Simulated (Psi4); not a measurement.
CH5Si (SMILES C[SiH2-]), charge -1, singlet, at the geometry of the source list (a gas-phase anion, which may not be bound at this level); Psi4 1.11 with CCSD(T)/STO-3G.

Input for Psi4:
```
memory 2 GB

molecule {
-1 1
  C     0.00000000    0.19874800   -0.78725300
  Si    0.00000000    0.19874800    1.09291600
  H     0.00000000   -0.82101400   -1.17915000
  H    -0.88314000    0.70862900   -1.17915000
  H     0.88314000    0.70862900   -1.17915000
  H    -1.20484400   -0.49686900    1.61589500
  H     1.20484400   -0.49686900    1.61589500
}

set basis sto-3g
set freeze_core true
set mp2_type conv
set scf_type pk
set puream true
set d_convergence 1e-8

energy('ccsd(t)')
print_variables()
```

Task: Predict the main parts of the log of this Psi4 run.

Result: 
```
   => Loading Basis Set <=

    Name: STO-3G
    Role: ORBITAL
    Keyword: BASIS

         ---------------------------------------------------------
                                   SCF
               by Justin Turney, Rob Parrish, Andy Simmonett
                          and Daniel G. A. Smith
                              RHF Reference
         ---------------------------------------------------------

  ==> Geometry <==

    Molecular point group: cs
    Full point group: Cs

    Geometry (in Angstrom), charge = -1, multiplicity = 1:

       Center              X                  Y                   Z               Mass
    ------------   -----------------  -----------------  -----------------  -----------------
         C           -0.031147121928     1.249784520576     0.000000000000    12.000000000000
         SI          -0.031147121928    -0.630384479424     0.000000000000    27.976926534650
         H            0.988614878072     1.641681520576     0.000000000000     1.007825032230
         H           -0.541028121928     1.641681520576    -0.883140000000     1.007825032230
         H           -0.541028121928     1.641681520576     0.883140000000     1.007825032230
         H            0.664469878072    -1.153363479424    -1.204844000000     1.007825032230
         H            0.664469878072    -1.153363479424     1.204844000000     1.007825032230

  Running in cs symmetry.

  Rotational constants: A =      2.43134  B =      0.39027  C =      0.37248 [cm^-1]
  Rotational constants: A =  72889.67206  B =  11699.99210  C =  11166.73926 [MHz]
  Nuclear repulsion =   55.637895898273470

  Charge       = -1
  Multiplicity = 1
  Electrons    = 26
  Nalpha       = 13
  Nbeta        = 13

  ==> Algorithm <==

  SCF Algorithm Type is PK.
  DIIS enabled.
  MOM disabled.
  Fractional occupation disabled.
  Guess Type is SAD.
  Energy threshold   = 1.00e-08
  Density threshold  = 1.00e-08
  Integral threshold = 1.00e-12

  ==> Primary Basis <==

  Basis Set: STO-3G
    Blend: STO-3G
    Number of shells: 13
    Number of basis functions: 19
    Number of Cartesian functions: 19
    Spherical Harmonics?: true
    Max angular momentum: 1

  ==> Integral Setup <==

  Using in-core PK algorithm.
   Calculation information:
      Number of atoms:                   7
      Number of AO shells:              13
      Number of primitives:             39
      Number of atomic orbitals:        19
      Number of basis functions:        19

      Integral cutoff                 1.00e-12
      Number of threads:                 1

  Performing in-core PK
  Using 36290 doubles for integral storage.
  We computed 4092 shell quartets total.
  Whereas there are 4186 unique shell quartets.

  ==> DiskJK: Disk-Based J/K Matrices <==

    J tasked:                  Yes
    K tasked:                  Yes
    wK tasked:                  No
    Schwarz Cutoff:          1E-12

  Minimum eigenvalue in the overlap matrix is 2.2435841042E-01.
  Reciprocal condition number of the overlap matrix is 1.0212508356E-01.
    Using symmetric orthogonalization.

  ==> Pre-Iterations <==

  SCF Guess: Superposition of Atomic Densities via on-the-fly atomic UHF (no occupation information).

   -------------------------
    Irrep   Nso     Nmo
   -------------------------
     A'        14      14
     A"         5       5
   -------------------------
    Total      19      19
   -------------------------

  ==> Iterations <==

                        Total Energy        Delta E     RMS |[F,P]|

   @RHF iter SAD:  -323.71382470888221   -3.23714e+02   0.00000e+00
   @RHF iter   1:  -325.62991732263458   -1.91609e+00   1.03298e-02 ADIIS/DIIS
   @RHF iter   2:  -325.65359387336673   -2.36766e-02   1.93090e-03 ADIIS/DIIS
   @RHF iter   3:  -325.65453212476956   -9.38251e-04   4.77656e-04 ADIIS/DIIS
   @RHF iter   4:  -325.65460721380060   -7.50890e-05   6.99486e-05 DIIS
   @RHF iter   5:  -325.65460907514648   -1.86135e-06   1.55897e-05 DIIS
[...]
  @RHF Final Energy:  -325.65460919658045
    Total Energy =                       -325.6546091965804521
[...]
     2        -0.116541022831707    2.111e-02    0.005117    0.014842    0.014842    0.128179
     3        -0.116931106998559    3.407e-03    0.005611    0.016535    0.016535    0.129098
     4        -0.116996344249738    1.106e-03    0.005777    0.017215    0.017215    0.129205
     5        -0.116991445911753    3.229e-04    0.005819    0.017412    0.017412    0.129174
     6        -0.116985750151091    1.054e-04    0.005836    0.017493    0.017493    0.129163
     7        -0.116986047087265    2.377e-05    0.005839    0.017507    0.017507    0.129163
     8        -0.116985929494193    5.869e-06    0.005839    0.017510    0.017510    0.129163
     9        -0.116985837015278    1.081e-06    0.005839    0.017510    0.017510    0.129162
    10        -0.116985829710800    3.569e-07    0.005839    0.017510    0.017510    0.129162
    11        -0.116985833856341    1.093e-07    0.005839    0.017510    0.017510    0.129162
    12        -0.116985837191850    2.997e-08    0.005839    0.017510    0.017510    0.129162

    Iterations converged.

    Largest TIA Amplitudes:
              1   0         0.0126934161
              4   0         0.0095133906
              3   1        -0.0076078900
              6   4        -0.0071959298
              4   3         0.0058606304
              0   0        -0.0037082229
              2   3         0.0035123024
              6   5         0.0029786753
              5   4         0.0029760928
              4   2        -0.0028095204

    Largest TIjAb Amplitudes:
      2   2   3   3        -0.0617326135
      4   4   1   1        -0.0424575862
      5   5   5   5        -0.0421936103
      6   6   0   0        -0.0415325579
      3   3   1   1        -0.0402175606
      6   6   4   4        -0.0402015570
      3   3   0   0        -0.0388906420
      5   5   2   2        -0.0383195692
      1   1   0   0        -0.0330918420
      5   5   4   5        -0.0321036461

    SCF energy       (wfn)                    = -325.654609196580452
    Reference energy (file100)                = -325.654609196579429

    Opposite-spin MP2 correlation energy      =   -0.078770832139122
    Same-spin MP2 correlation energy          =   -0.005795000230801
    Singles MP2 correlation energy            =   -0.000000000000000
    MP2 correlation energy                    =   -0.084565832369923
      * MP2 total energy                      = -325.739175028949376

    Opposite-spin CCSD correlation energy     =   -0.112460013907936
    Same-spin CCSD correlation energy         =   -0.004525823283913
    Singles CCSD correlation energy           =    0.000000000000000
    CCSD correlation energy                   =   -0.116985837191850
      * CCSD total energy                     = -325.771595033771291

            **************************
            *                        *
            *        CCTRIPLES       *
            *                        *
            **************************

    Wave function   =    CCSD_T
    Reference wfn   =      RHF

    Nuclear Rep. energy (wfn)                =   55.637895898273470
    SCF energy          (wfn)                = -325.654609196580452
    Reference energy    (file100)            = -325.654609196579429
    CCSD energy         (file100)            =   -0.116985837191850
    Total CCSD energy   (file100)            = -325.771595033771291

    Number of ijk index combinations:               84
    Approx. words needed per explicit thread:             256
    Number of threads for explicit ijk threading:    1

    MKL num_threads set to 1 for explicit threading.

    (T) energy                                =   -0.000607333478295
      * CCSD(T) total energy                  = -325.772202367249577

  Variable Map:
  ----------------------------------------------------------------------------
[...]
  Array Variable Map:
  ----------------------------------------------------------------------------
[...]
[...]
```
